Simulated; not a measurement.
Input for the program: R-BLYP/def2-TZVPPD on C2H4 (SMILES C=C) with ghost functions. Files ending in .json are basis or fitting sets from the Basis Set Exchange.

Input:
```yaml
crystal:
  periodic: [false, false, false]
  atoms:
    - {symbol: C, position_ang: [-0.35515557, -0.46886143, -0.01820082]}
    - {symbol: C, position_ang: [0.46626090, 0.57046372, 0.00286403]}
    - {symbol: H, position_ang: [-1.16453212, -0.53940923, -0.73511532]}
    - {symbol: H, position_ang: [-0.24691999, -1.28367929, 0.68632390]}
    - {symbol: H, position_ang: [1.27204872, 0.63552487, 0.72348020]}
    - {symbol: H, position_ang: [0.36671368, 1.39421373, -0.69384890]}
basis:
  gaussian:
    orbitals: def2-TZVPPD.json
    ghost_atoms:
      - {symbol: O, position_ang: [0.69434957, -0.96154500, 3.16586485]}
      - {symbol: Si, position_ang: [-0.31911061, 0.23147692, 3.70735195]}
      - {symbol: H, position_ang: [1.56615660, -1.02987208, 3.56172971]}
      - {symbol: H, position_ang: [-0.42006095, 0.20039154, 5.18869494]}
      - {symbol: H, position_ang: [-1.63633188, -0.04232452, 3.10532533]}
      - {symbol: H, position_ang: [0.15429597, 1.57815498, 3.30770394]}
hamiltonian:
  xc: {name: BLYP}
scf: {lower_state_search: off}
```

### Question
What total energy does the run end on?

### Answer
-78.5775 hartree.
